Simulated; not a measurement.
BiPt: from a trial structure to a relaxed crystal

Computed with DFT PBE, scalar-relativistic, plane waves, PAW. Cutoff 420 eV, Γ-centred k mesh, Gaussian smearing, no spin polarisation in the final step.

The start puts BiPt on the wurtzite structure type (P6_3mc, No. 186), with Bi in place of Zn, Pt in place of O, at a guessed volume.

```xyz
4
Lattice="4.1148 0.0000 0.0000 -2.0574 3.5635 0.0000 0.0000 0.0000 6.5898" Properties=species:S:1:pos:R:3 pbc="T T T"
Bi    0.0000    2.3757    0.0000
Bi    2.0574    1.1878    3.2949
Pt    0.0000    2.3757    2.5179
Pt    2.0574    1.1878    5.8128
```

Cell and atoms relax at zero pressure; the relaxation can't lower the symmetry of the start. After a coarse first stage the cell is made exact in the group found at 0.06 Å.

Energies over the elements count from the elements' standard structures at the same level, with no empirical corrections.

**Question.** Describe the relaxed structure.

**Answer.** It ends in P6_3/mmc (No. 194). Conventional cell: a = 4.812 Å, c = 5.665 Å. Bi is coordinated by 5 Pt at 2.78–2.83 Å; around Pt lie 5 Bi at 2.78–2.83 Å.

```cif
data_structure
_symmetry_space_group_name_H-M 'P6_3/mmc'
_symmetry_Int_Tables_number 194
_cell_length_a 4.8119
_cell_length_b 4.8119
_cell_length_c 5.6652
_cell_angle_alpha 90.000
_cell_angle_beta 90.000
_cell_angle_gamma 120.000
_cell_volume 113.60
loop_
_atom_site_label
_atom_site_type_symbol
_atom_site_symmetry_multiplicity
_atom_site_Wyckoff_symbol
_atom_site_fract_x
_atom_site_fract_y
_atom_site_fract_z
_atom_site_occupancy
Bi1 Bi 2 d 0.33333 0.66667 0.75000 1
Pt1 Pt 2 c 0.33333 0.66667 0.25000 1
```

**Question.** What are its volume, energy, density and gap?

**Answer.** The volume per atom is 28.40 Å³ and the density is 11.81 g/cm³. The energy over the elements is -0.01 eV/atom and the gap on the 12×12×8 mesh is 0 eV (a metal).

The final run used a 12×12×8 mesh on its 4-atom cell and 0.10 eV smearing. The k mesh leaves about 4 meV/atom of noise in metals. Spin–orbit coupling is left out. A structure relaxed within its symmetry needn't be a true minimum.

Cost: 4 runs of about 12 core-minutes in all, on Arm Neoverse V1 (shared hosts).